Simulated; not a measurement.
Results of PBE (PAW) for bcc Ta.

A relaxed, unreconstructed slab of the (110) face has 6 atoms, two equal faces of 7.796 Å² each and an energy of -59591.2007 eV. A bulk cell of 2 atoms with the same orientation and in-plane k mesh has -19864.5026 eV. Energies are extrapolated to zero smearing.

Numerical settings: plane-wave cutoff 500 eV, 20×20×1 k mesh (along the axes of the cell as run), Fermi–Dirac smearing 0.1 eV, scalar-relativistic PAW data made under PBE.

Worked out: γ = (E_slab − N E_bulk per atom)/2A = [-59591.2007 − 6 × (-19864.5026/2)]/(2 × 7.796) = 0.1480 eV/Å². With 16.022 J/m² per eV/Å² this is 2.37 J/m², or 1.15 eV per surface cell and face.
